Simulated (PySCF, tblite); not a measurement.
# C3H7F: bond homolysis

Aim: compute the bond homolysis of C3H7F (`CCCF`).

Computed with tblite 0.8.0 and PySCF 2.14.0 and routines of our own; the level stands in each step. Atoms count from 0.

## 1. The starting structure

11 atoms, charge 0, multiplicity 1; geometry from: start built from the parent or by distance geometry.

## 2. Geometry optimisation with GFN2-xTB

What the job is given:

```
{"job": {"kind": "relax", "xc": "GFN2-xTB", "basis": "xTB"}, "charge": 0, "multiplicity": 1}
C     -1.238600    -0.230100    -0.046500
C     -0.012600     0.640100     0.034500
C      1.274800    -0.223800     0.072500
F      1.351700    -0.875300    -1.128100
H     -1.333600    -0.912000     0.821300
H     -2.157900     0.408400    -0.056400
H     -1.254200    -0.812500    -0.971600
H      0.039000     1.322100    -0.794800
H     -0.036200     1.232100     0.966600
H      1.237800    -0.950900     0.887500
H      2.140700     0.407100     0.162900
```

Command:

```console
$ OMP_NUM_THREADS=1 python redox_run.py task.json out
```

One launch serves the whole session: the jobs run in the order shown.

Log:

```text
step      E/eV     max force
  0    -400.59293    1.430
  1    -400.65521    0.290
  2    -400.66134    0.221
  3    -400.66618    0.146
  4    -400.66746    0.112
  5    -400.66843    0.064
  6    -400.66874    0.050
  7    -400.66898    0.037
  8    -400.66914    0.036
  9    -400.66927    0.031
 10    -400.66936    0.026
 11    -400.66943    0.021
 12    -400.66947    0.020
 13    -400.66951    0.017
 14    -400.66954    0.019
 15    -400.66958    0.019
 16    -400.66961    0.021
 17    -400.66965    0.019
 18    -400.66969    0.023
 19    -400.66974    0.024
 20    -400.66980    0.024
 21    -400.66987    0.026
 22    -400.66997    0.030
 23    -400.67010    0.033
 24    -400.67024    0.031
 25    -400.67034    0.020
 26    -400.67039    0.016
 27    -400.67043    0.015
 28    -400.67046    0.019
 29    -400.67050    0.019
 30    -400.67053    0.013
 31    -400.67055    0.009
```

Relaxation path:

| step | energy from step 0 (eV) | largest force (eV/Å) |
| --- | --- | --- |
| 0 | 0.0000 | 1.4296 |
| 1 | -0.0623 | 0.2895 |
| 2 | -0.0684 | 0.2211 |
| 3 | -0.0732 | 0.1459 |
| 4 | -0.0745 | 0.1120 |
| 5 | -0.0755 | 0.0635 |
| 6 | -0.0758 | 0.0504 |
| 7 | -0.0760 | 0.0367 |
| 8 | -0.0762 | 0.0356 |
| 9 | -0.0763 | 0.0314 |
| 10 | -0.0764 | 0.0258 |
| 11 | -0.0765 | 0.0211 |
| 12 | -0.0765 | 0.0203 |
| 13 | -0.0766 | 0.0165 |
| 14 | -0.0766 | 0.0185 |
| 15 | -0.0766 | 0.0193 |
| 16 | -0.0767 | 0.0214 |
| 17 | -0.0767 | 0.0185 |
| 18 | -0.0768 | 0.0234 |
| 19 | -0.0768 | 0.0239 |
| 20 | -0.0769 | 0.0237 |
| 21 | -0.0769 | 0.0258 |
| 22 | -0.0770 | 0.0305 |
| 23 | -0.0772 | 0.0327 |
| 24 | -0.0773 | 0.0313 |
| 25 | -0.0774 | 0.0200 |
| 26 | -0.0775 | 0.0162 |
| 27 | -0.0775 | 0.0149 |
| 28 | -0.0775 | 0.0190 |
| 29 | -0.0776 | 0.0187 |
| 30 | -0.0776 | 0.0126 |
| 31 | -0.0776 | 0.0090 |

Close pairs (by a distance rule), those that changed most:

| bond | before (Å) | after (Å) | change (Å) |
| --- | --- | --- | --- |
| C0–H5 | 1.119 | 1.087 | -0.032 |
| C1–C2 | 1.551 | 1.522 | -0.029 |
| C2–H10 | 1.075 | 1.095 | +0.020 |
| C0–H4 | 1.108 | 1.088 | -0.020 |
| C0–C1 | 1.506 | 1.524 | +0.018 |
| C1–H7 | 1.075 | 1.092 | +0.017 |
| C1–H8 | 1.104 | 1.091 | -0.013 |
| C2–F3 | 1.368 | 1.375 | +0.007 |

The final coordinates are the input of the step that follows.

## 3. Vibrational analysis with GFN2-xTB

What the job is given:

```
{"job": {"kind": "ir", "xc": "GFN2-xTB", "basis": "xTB"}, "charge": 0, "multiplicity": 1}
C     -1.266778    -0.222928    -0.032911
C     -0.011647     0.637768     0.048864
C      1.252703    -0.209272     0.058923
F      1.410839    -0.854202    -1.145550
H     -1.340932    -0.872188     0.836786
H     -2.155235     0.401976    -0.073024
H     -1.238004    -0.842884    -0.925616
H      0.028213     1.313850    -0.807134
H     -0.024570     1.238209     0.959864
H      1.208212    -0.989744     0.825739
H      2.148049     0.404756     0.202130
```

Log:

```text
mode    cm-1     km/mol
  1     117.5      3.85
  2     210.1      1.59
  3     314.0      2.82
  4     463.9      4.90
  5     802.5      2.57
  6     904.7      1.42
  7     923.1     12.53
  8     993.8     61.07
  9    1105.0     30.51
 10    1116.6      3.67
 11    1143.2      3.00
 12    1228.2      5.83
 13    1253.3      1.38
 14    1326.6      7.81
 15    1343.3      3.73
 16    1415.4      2.51
 17    1448.7      0.58
 18    1470.7      0.78
 19    1499.8      3.34
 20    1501.1      4.33
 21    2941.7     33.92
 22    2949.0     32.73
 23    2989.7     35.71
 24    2997.6     24.58
 25    3035.9     49.59
 26    3044.9     36.66
 27    3048.7     21.15
ZPE 248.758  H(298)-E 264.620  G(298)-E 176.317 kJ/mol  S 296.17 J/(mol K)
```

Which atoms move in the most intense modes:

| cm⁻¹ | km/mol | atoms |
| --- | --- | --- |
| 994 | 61.1 | C2 22 %, F3 21 %, H5 18 %, H8 16 % |
| 1105 | 30.5 | C2 27 %, C1 17 %, H8 17 % |
| 2942 | 33.9 | H9 45 %, H10 45 % |
| 2949 | 32.7 | H10 49 %, H9 46 % |
| 2990 | 35.7 | H8 63 %, H7 25 % |
| 2998 | 24.6 | H7 64 %, H8 29 % |
| 3036 | 49.6 | H4 88 % |
| 3045 | 36.7 | H5 80 %, H6 10 % |

## 4. Optimising the geometry at PBE0-D3(BJ)/def2-SVP

The job, as its differences from that of step 3:

```diff
@@ -1,2 +1,2 @@
-{"job": {"kind": "ir", "xc": "GFN2-xTB", "basis": "xTB"}, "charge": 0, "multiplicity": 1}
+{"job": {"xc": "PBE0", "basis": "def2-SVP", "d3": "d3bj", "grid": 1, "kind": "geom"}, "charge": 0, "multiplicity": 1}
 C     -1.266778    -0.222928    -0.032911
```

Log:

```text
step   0  E = -217.97075925  max force = 0.018776
step   1  E = -217.97211848  max force = 0.002861
step   2  E = -217.97216061  max force = 0.000250
step   3  E = -217.97216547  max force = 0.000122
optimisation converged
```

It took 16 s on 1 thread of Arm Neoverse N1, shared host.

Relaxation path:

| step | energy from step 0 (eV) | largest force component (eV/Å) |
| --- | --- | --- |
| 0 | 0.0000 | 0.9655 |
| 1 | -0.0370 | 0.1471 |
| 2 | -0.0381 | 0.0129 |
| 3 | -0.0383 | 0.0063 |

Close pairs (by a distance rule), those that changed most:

| bond | before (Å) | after (Å) | change (Å) |
| --- | --- | --- | --- |
| C0–H4 | 1.088 | 1.102 | +0.014 |
| C0–H5 | 1.087 | 1.100 | +0.013 |
| C0–H6 | 1.087 | 1.100 | +0.013 |
| C1–H8 | 1.091 | 1.104 | +0.012 |
| C1–H7 | 1.092 | 1.103 | +0.012 |
| C1–C2 | 1.522 | 1.511 | -0.011 |
| C2–H9 | 1.095 | 1.105 | +0.010 |
| C2–H10 | 1.095 | 1.104 | +0.009 |

The next job starts from the end point, and lists it.

| at the end point | value |
| --- | --- |
| point group (found at 0.08 Å tolerance) | C1 |
| rotational constants (GHz, main isotopes) | 14.525, 5.177, 4.341 |
| dipole moment (D) | 1.69 |

## 5. Harmonic vibrations (C3H7F): PBE0-D3(BJ)/def2-SVP

What the job is given:

```
{"job": {"xc": "PBE0", "basis": "def2-SVP", "d3": "d3bj", "grid": 2, "kind": "hessian"}, "charge": 0, "multiplicity": 1}
C     -1.269849    -0.197873    -0.075505
C      0.004192     0.619472     0.061451
C      1.254260    -0.228958     0.074845
F      1.352533    -0.958348    -1.087824
H     -1.395335    -0.888675     0.773913
H     -2.160190     0.446487    -0.118357
H     -1.241527    -0.801739    -0.994226
H      0.081491     1.343587    -0.767203
H     -0.010547     1.213720     0.991288
H      1.238494    -0.938907     0.921884
H      2.158311     0.397389     0.167494
```

Log:

```text
coarse grid: 8688 points
cycle   1  E = -217.8950661788  dE =  1.555e-01  |g| = 4.857e-01  |ddm| = 3.010e+00
cycle   2  E = -217.8703877168  dE =  2.468e-02  |g| = 6.333e-01  |ddm| = 9.807e-01
cycle   3  E = -217.9405726304  dE = -7.018e-02  |g| = 4.624e-02  |ddm| = 5.616e-01
cycle   4  E = -217.9409032413  dE = -3.306e-04  |g| = 2.288e-02  |ddm| = 5.317e-02
cycle   5  E = -217.9410278610  dE = -1.246e-04  |g| = 3.166e-03  |ddm| = 2.296e-02
cycle   6  E = -217.9410300288  dE = -2.168e-06  |g| = 6.052e-04  |ddm| = 2.907e-03
final grid: 82832 points
cycle   7  E = -217.9721794040  dE = -1.936e-05  |g| = 6.907e-03  |ddm| = 1.834e-02
cycle   8  E = -217.9721734159  dE =  5.988e-06  |g| = 8.866e-03  |ddm| = 1.318e-02
cycle   9  E = -217.9721906579  dE = -1.724e-05  |g| = 6.618e-04  |ddm| = 7.346e-03
cycle  10  E = -217.9721907360  dE = -7.808e-08  |g| = 1.449e-04  |ddm| = 7.146e-04
cycle  11  E = -217.9721907398  dE = -3.851e-09  |g| = 2.379e-05  |ddm| = 1.166e-04
cycle  12  E = -217.9721907400  dE = -1.140e-10  |g| = 1.005e-05  |ddm| = 2.921e-05
cycle  13  E = -217.9721907400  dE = -2.370e-11  |g| = 1.155e-06  |ddm| = 9.830e-06
converged SCF energy = -217.9721907400

mode    cm-1
  1     151.3
  2     226.7
  3     321.2
  4     489.2
  5     772.7
  6     898.5
  7     920.3
  8    1001.6
  9    1121.5
 10    1144.2
 11    1176.9
 12    1276.0
 13    1297.5
 14    1363.6
 15    1406.2
 16    1429.5
 17    1449.7
 18    1465.9
 19    1482.3
 20    1495.3
 21    3044.9
 22    3058.1
 23    3061.2
 24    3104.3
 25    3115.7
 26    3150.2
 27    3166.5
ZPE 254.751  H(298)-E 270.300  G(298)-E 182.774 kJ/mol  S 293.56 J/(mol K)
```

Run time: 2.8 min. Hardware: 1 thread of Arm Neoverse N1, shared host; peak memory 1.4 GiB.

Zero-point energy 254.75 kJ/mol (xTB gave 248.76).

## 6. Single point (C3H7F): M06-2X/def2-TZVP

Geometry: PBE0-D3(BJ)/def2-SVP.

The job, as its differences from that of step 5:

```diff
@@ -1,2 +1,2 @@
-{"job": {"xc": "PBE0", "basis": "def2-SVP", "d3": "d3bj", "grid": 2, "kind": "hessian"}, "charge": 0, "multiplicity": 1}
+{"job": {"kind": "sp", "xc": "M06-2X", "basis": "def2-TZVP", "grid": 3}, "charge": 0, "multiplicity": 1}
 C     -1.269849    -0.197873    -0.075505
```

Log:

```text
coarse grid: 38144 points
cycle   1  E = -218.3202609870  dE =  3.178e-01  |g| = 4.629e-01  |ddm| = 2.108e+00
cycle   2  E = -218.3206188449  dE = -3.579e-04  |g| = 5.214e-01  |ddm| = 5.843e-01
cycle   3  E = -218.3611093987  dE = -4.049e-02  |g| = 3.926e-02  |ddm| = 3.053e-01
cycle   4  E = -218.3613206355  dE = -2.112e-04  |g| = 1.954e-02  |ddm| = 3.207e-02
cycle   5  E = -218.3614031241  dE = -8.249e-05  |g| = 4.469e-03  |ddm| = 1.656e-02
cycle   6  E = -218.3614078320  dE = -4.708e-06  |g| = 4.209e-04  |ddm| = 3.589e-03
final grid: 125272 points
cycle   7  E = -218.3620451544  dE = -6.291e-06  |g| = 1.123e-03  |ddm| = 1.041e-02
cycle   8  E = -218.3620452558  dE = -1.013e-07  |g| = 9.907e-04  |ddm| = 1.395e-03
cycle   9  E = -218.3620454264  dE = -1.706e-07  |g| = 1.311e-04  |ddm| = 6.343e-04
cycle  10  E = -218.3620454295  dE = -3.062e-09  |g| = 7.332e-05  |ddm| = 1.380e-04
converged SCF energy = -218.3620454295
```

It took 18 s on 1 thread of Arm Neoverse N1, shared host; peak memory 0.82 GiB.

## 7. Geometry optimisation with GFN2-xTB

This step treats C₃H₆F radical, labelled `C[CH]CF` (the label fixes atoms and charge, not where charge and spin sit).

What the job is given:

```
{"job": {"kind": "relax", "xc": "GFN2-xTB", "basis": "xTB"}, "charge": 0, "multiplicity": 2}
C     -1.253600    -0.204000    -0.080800
C     -0.006500     0.628100     0.038400
C      1.271700    -0.236600     0.078000
F      1.350000    -0.943700    -1.108400
H     -1.398600    -0.892500     0.785300
H     -2.171200     0.444800    -0.127100
H     -1.241100    -0.795900    -1.005200
H      0.000900     1.222700     0.996300
H      1.247500    -0.945700     0.920700
H      2.149000     0.394700     0.172800
```

Log:

```text
step      E/eV     max force
  0    -384.08266    3.156
  1    -384.27273    1.839
  2    -384.36164    0.645
  3    -384.38397    0.479
  4    -384.40167    0.444
  5    -384.41818    0.529
  6    -384.43934    0.508
  7    -384.45625    0.432
  8    -384.47168    0.360
  9    -384.48450    0.311
 10    -384.49434    0.302
 11    -384.50112    0.185
 12    -384.50579    0.187
 13    -384.50928    0.150
 14    -384.51125    0.105
 15    -384.51176    0.045
 16    -384.51189    0.035
 17    -384.51202    0.036
 18    -384.51213    0.040
 19    -384.51220    0.026
 20    -384.51223    0.020
 21    -384.51226    0.018
 22    -384.51231    0.021
 23    -384.51235    0.021
 24    -384.51240    0.016
 25    -384.51243    0.016
 26    -384.51245    0.013
 27    -384.51248    0.016
 28    -384.51250    0.011
 29    -384.51251    0.007
```

The steps of the relaxation:

| step | energy from step 0 (eV) | largest force (eV/Å) |
| --- | --- | --- |
| 0 | 0.0000 | 3.1555 |
| 1 | -0.1901 | 1.8385 |
| 2 | -0.2790 | 0.6452 |
| 3 | -0.3013 | 0.4787 |
| 4 | -0.3190 | 0.4437 |
| 5 | -0.3355 | 0.5288 |
| 6 | -0.3567 | 0.5076 |
| 7 | -0.3736 | 0.4325 |
| 8 | -0.3890 | 0.3603 |
| 9 | -0.4018 | 0.3106 |
| 10 | -0.4117 | 0.3022 |
| 11 | -0.4185 | 0.1850 |
| 12 | -0.4231 | 0.1870 |
| 13 | -0.4266 | 0.1503 |
| 14 | -0.4286 | 0.1049 |
| 15 | -0.4291 | 0.0452 |
| 16 | -0.4292 | 0.0355 |
| 17 | -0.4294 | 0.0360 |
| 18 | -0.4295 | 0.0403 |
| 19 | -0.4295 | 0.0264 |
| 20 | -0.4296 | 0.0200 |
| 21 | -0.4296 | 0.0183 |
| 22 | -0.4297 | 0.0208 |
| 23 | -0.4297 | 0.0214 |
| 24 | -0.4297 | 0.0157 |
| 25 | -0.4298 | 0.0157 |
| 26 | -0.4298 | 0.0128 |
| 27 | -0.4298 | 0.0155 |
| 28 | -0.4298 | 0.0112 |
| 29 | -0.4299 | 0.0073 |

Distances of close pairs at the start and the end, largest changes first:

| bond | before (Å) | after (Å) | change (Å) |
| --- | --- | --- | --- |
| C1–C2 | 1.544 | 1.475 | -0.068 |
| C1–H7 | 1.127 | 1.074 | -0.053 |
| C0–H5 | 1.125 | 1.087 | -0.038 |
| C0–C1 | 1.504 | 1.475 | -0.029 |
| C0–H4 | 1.116 | 1.098 | -0.018 |
| C2–H9 | 1.085 | 1.095 | +0.010 |
| C0–H6 | 1.098 | 1.091 | -0.007 |
| C2–H8 | 1.102 | 1.106 | +0.004 |

The end geometry stands in the next job.

## 8. Harmonic vibrations with GFN2-xTB

What the job is given:

```
{"job": {"kind": "ir", "xc": "GFN2-xTB", "basis": "xTB"}, "charge": 0, "multiplicity": 2}
C     -1.292341    -0.215463    -0.049065
C     -0.021136     0.443836     0.306219
C      1.268467    -0.247857     0.117939
F      1.326533    -0.913395    -1.097847
H     -1.581463    -0.954083     0.710185
H     -2.100210     0.507085    -0.132464
H     -1.190250    -0.759494    -0.989266
H     -0.017159     1.398704     0.798122
H      1.442490    -1.036425     0.872964
H      2.113177     0.448968     0.133119
```

Log:

```text
mode    cm-1     km/mol
  1     -15.2      4.87
  2      40.5      3.71
  3     238.5      3.65
  4     330.4     28.24
  5     538.9      6.52
  6     899.8      3.93
  7     923.1     28.37
  8     961.0     73.34
  9     991.2      0.95
 10    1102.8      1.11
 11    1169.1      9.76
 12    1204.8      5.67
 13    1301.3      3.71
 14    1325.3     14.77
 15    1392.6     14.29
 16    1419.2      1.51
 17    1456.6      4.18
 18    1465.6      7.25
 19    2787.5     31.95
 20    2876.2     22.96
 21    2939.6     32.06
 22    2991.5      8.63
 23    3038.7     24.36
 24    3134.7     28.83
ZPE 206.618  H(298)-E 224.778  G(298)-E 128.923 kJ/mol  S 321.50 J/(mol K)
```

The strongest bands and the atoms that carry them (share of the mass-weighted mode):

| cm⁻¹ | km/mol | atoms |
| --- | --- | --- |
| 330 | 28.2 | H7 45 %, C1 30 % |
| 923 | 28.4 | C2 37 %, F3 18 %, H5 13 %, C0 11 % |
| 961 | 73.3 | C2 34 %, F3 17 %, H5 14 %, C0 12 % |
| 2788 | 31.9 | H8 93 % |
| 2876 | 23.0 | H4 91 % |
| 2940 | 32.1 | H9 93 % |
| 3039 | 24.4 | H5 92 % |
| 3135 | 28.8 | H7 92 % |

## 9. Optimising the geometry at PBE0-D3(BJ)/def2-SVP

This step treats C₃H₆F radical, labelled `C[CH]CF` (the label fixes atoms and charge, not where charge and spin sit).

The job, as its differences from that of step 8:

```diff
@@ -1,2 +1,2 @@
-{"job": {"kind": "ir", "xc": "GFN2-xTB", "basis": "xTB"}, "charge": 0, "multiplicity": 2}
+{"job": {"xc": "PBE0", "basis": "def2-SVP", "d3": "d3bj", "grid": 1, "kind": "geom"}, "charge": 0, "multiplicity": 2}
 C     -1.292341    -0.215463    -0.049065
```

Log:

```text
step   0  E = -217.30687755  max force = 0.012243
step   1  E = -217.30803146  max force = 0.003587
step   2  E = -217.30807906  max force = 0.000656
step   3  E = -217.30809998  max force = 0.000975
step   4  E = -217.30810092  max force = 0.001061
step   5  E = -217.30810843  max force = 0.000334
optimisation converged
```

Run time: 32 s. Hardware: 1 thread of Arm Neoverse N1, shared host.

Step by step:

| step | energy from step 0 (eV) | largest force component (eV/Å) |
| --- | --- | --- |
| 0 | 0.0000 | 0.6296 |
| 1 | -0.0314 | 0.1845 |
| 2 | -0.0327 | 0.0337 |
| 3 | -0.0333 | 0.0501 |
| 4 | -0.0333 | 0.0546 |
| 5 | -0.0335 | 0.0172 |

Close pairs (by a distance rule), those that changed most:

| bond | before (Å) | after (Å) | change (Å) |
| --- | --- | --- | --- |
| C1–H7 | 1.074 | 1.094 | +0.020 |
| C0–H5 | 1.087 | 1.100 | +0.013 |
| C0–H4 | 1.098 | 1.110 | +0.012 |
| C2–H9 | 1.095 | 1.105 | +0.010 |
| C2–F3 | 1.387 | 1.378 | -0.010 |
| C0–H6 | 1.091 | 1.100 | +0.009 |
| C0–C1 | 1.475 | 1.483 | +0.007 |
| C2–H8 | 1.106 | 1.112 | +0.007 |

The next job starts from the end point, and lists it.

| at the end point | value |
| --- | --- |
| point group (found at 0.08 Å tolerance) | C1 |
| rotational constants (GHz, main isotopes) | 15.561, 5.415, 4.322 |
| dipole moment (D) | 1.70 |
| ⟨S²⟩ | 0.755 |

## 10. Harmonic vibrations (C₃H₆F radical, C[CH]CF): PBE0-D3(BJ)/def2-SVP

What the job is given:

```
{"job": {"xc": "PBE0", "basis": "def2-SVP", "d3": "d3bj", "grid": 2, "kind": "hessian"}, "charge": 0, "multiplicity": 2}
C     -1.300400    -0.174639     0.004329
C      0.016204     0.448809     0.279763
C      1.277664    -0.281842     0.019622
F      1.200137    -1.030345    -1.134444
H     -1.609642    -0.864177     0.817225
H     -2.096798     0.577920    -0.092902
H     -1.263466    -0.771190    -0.919700
H      0.078470     1.338795     0.913561
H      1.516254    -0.985969     0.847179
H      2.129704     0.416115    -0.066282
```

Log:

```text
coarse grid: 8064 points
cycle   1  E = -217.2301853399  dE =  1.948e-01  |g| = 3.380e-01  |ddm| = 2.127e+00
cycle   2  E = -217.2085724994  dE =  2.161e-02  |g| = 4.455e-01  |ddm| = 7.045e-01
cycle   3  E = -217.2761942727  dE = -6.762e-02  |g| = 3.463e-02  |ddm| = 4.095e-01
cycle   4  E = -217.2766519472  dE = -4.577e-04  |g| = 1.896e-02  |ddm| = 5.123e-02
cycle   5  E = -217.2768551208  dE = -2.032e-04  |g| = 4.175e-03  |ddm| = 2.195e-02
cycle   6  E = -217.2768685591  dE = -1.344e-05  |g| = 1.156e-03  |ddm| = 6.504e-03
cycle   7  E = -217.2768697172  dE = -1.158e-06  |g| = 6.776e-04  |ddm| = 2.305e-03
final grid: 77464 points
cycle   8  E = -217.3080979406  dE = -1.764e-05  |g| = 4.778e-03  |ddm| = 1.277e-02
cycle   9  E = -217.3080937024  dE =  4.238e-06  |g| = 5.916e-03  |ddm| = 9.100e-03
cycle  10  E = -217.3081089427  dE = -1.524e-05  |g| = 5.832e-04  |ddm| = 5.009e-03
cycle  11  E = -217.3081090649  dE = -1.222e-07  |g| = 8.585e-05  |ddm| = 6.041e-04
cycle  12  E = -217.3081090688  dE = -3.876e-09  |g| = 2.446e-05  |ddm| = 1.046e-04
cycle  13  E = -217.3081090693  dE = -5.174e-10  |g| = 1.328e-05  |ddm| = 4.811e-05
cycle  14  E = -217.3081090695  dE = -1.313e-10  |g| = 4.321e-06  |ddm| = 2.015e-05
cycle  15  E = -217.3081090695  dE = -1.853e-11  |g| = 8.541e-07  |ddm| = 9.323e-06
converged SCF energy = -217.3081090695

mode    cm-1
  1      95.2
  2     135.8
  3     260.5
  4     401.6
  5     591.2
  6     901.4
  7     912.2
  8     977.7
  9    1042.0
 10    1133.4
 11    1172.2
 12    1256.2
 13    1353.6
 14    1407.4
 15    1409.7
 16    1451.5
 17    1456.4
 18    1468.2
 19    2966.6
 20    2989.6
 21    3076.0
 22    3105.5
 23    3163.5
 24    3205.9
ZPE 214.928  H(298)-E 231.745  G(298)-E 139.801 kJ/mol  S 308.38 J/(mol K)
```

Wall time 4.4 min (1 thread of Arm Neoverse N1, shared host); peak memory 1.5 GiB.

Zero-point energy 214.93 kJ/mol (xTB gave 206.62).

## 11. Single point (C₃H₆F radical, C[CH]CF): M06-2X/def2-TZVP

Geometry: PBE0-D3(BJ)/def2-SVP.

The job, as its differences from that of step 10:

```diff
@@ -1,2 +1,2 @@
-{"job": {"xc": "PBE0", "basis": "def2-SVP", "d3": "d3bj", "grid": 2, "kind": "hessian"}, "charge": 0, "multiplicity": 2}
+{"job": {"kind": "sp", "xc": "M06-2X", "basis": "def2-TZVP", "grid": 3}, "charge": 0, "multiplicity": 2}
 C     -1.300400    -0.174639     0.004329
```

Log:

```text
coarse grid: 35672 points
cycle   1  E = -217.6482822998  dE =  3.449e-01  |g| = 3.270e-01  |ddm| = 1.527e+00
cycle   2  E = -217.6516979460  dE = -3.416e-03  |g| = 3.747e-01  |ddm| = 4.513e-01
cycle   3  E = -217.6933103044  dE = -4.161e-02  |g| = 3.139e-02  |ddm| = 2.350e-01
cycle   4  E = -217.6939672417  dE = -6.569e-04  |g| = 1.541e-02  |ddm| = 4.246e-02
cycle   5  E = -217.6941345338  dE = -1.673e-04  |g| = 6.113e-03  |ddm| = 1.710e-02
cycle   6  E = -217.6941689318  dE = -3.440e-05  |g| = 1.539e-03  |ddm| = 8.975e-03
cycle   7  E = -217.6941722714  dE = -3.340e-06  |g| = 3.316e-04  |ddm| = 3.525e-03
final grid: 115464 points
cycle   8  E = -217.6948710877  dE = -6.983e-06  |g| = 9.703e-04  |ddm| = 7.758e-03
cycle   9  E = -217.6948712190  dE = -1.313e-07  |g| = 9.154e-04  |ddm| = 1.337e-03
cycle  10  E = -217.6948714944  dE = -2.754e-07  |g| = 1.285e-04  |ddm| = 5.474e-04
cycle  11  E = -217.6948715031  dE = -8.791e-09  |g| = 7.321e-05  |ddm| = 2.064e-04
converged SCF energy = -217.6948715031
```

Wall time 30 s (1 thread of Arm Neoverse N1, shared host); peak memory 0.8 GiB.

(Part 1 of 3 ends here.)
